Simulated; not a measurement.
**Hexagonal-diamond Si (model structure)**

Calculation: PBEsol (PAW).

Settings: plane-wave cutoff 500 eV, 12×12×6 k mesh (along the axes of the cell as run), gaussian smearing 0.02 eV, scalar-relativistic PAW data made under PBE.

Cell (relaxed at this level):

```cif
data_Si4
_chemical_formula_sum 'Si4'
_space_group_name_H-M_alt 'P63/mmc'
_space_group_IT_number 194
_space_group_name_Hall '-P 6c 2c'
_cell_length_a 3.82456
_cell_length_b 3.82456
_cell_length_c 6.32433
_cell_angle_alpha 90.000
_cell_angle_beta 90.000
_cell_angle_gamma 120.000
loop_
_atom_site_label
_atom_site_type_symbol
_atom_site_symmetry_multiplicity
_atom_site_Wyckoff_symbol
_atom_site_fract_x
_atom_site_fract_y
_atom_site_fract_z
_atom_site_occupancy
Si1 Si 4 f 0.33333 0.66667 0.06301 1
```

```yaml
band_gap: 0.29 eV (on the SCF k mesh)
```

Note: the relaxation could raise the start's symmetry but not lower it, so the cell can be a saddle point.

Static lattice: no zero-point or thermal effects.

A model structure was made by putting elements into a prototype or built by hand; it is no filed structure, need not be a known phase, and can be a saddle point held by its symmetry.
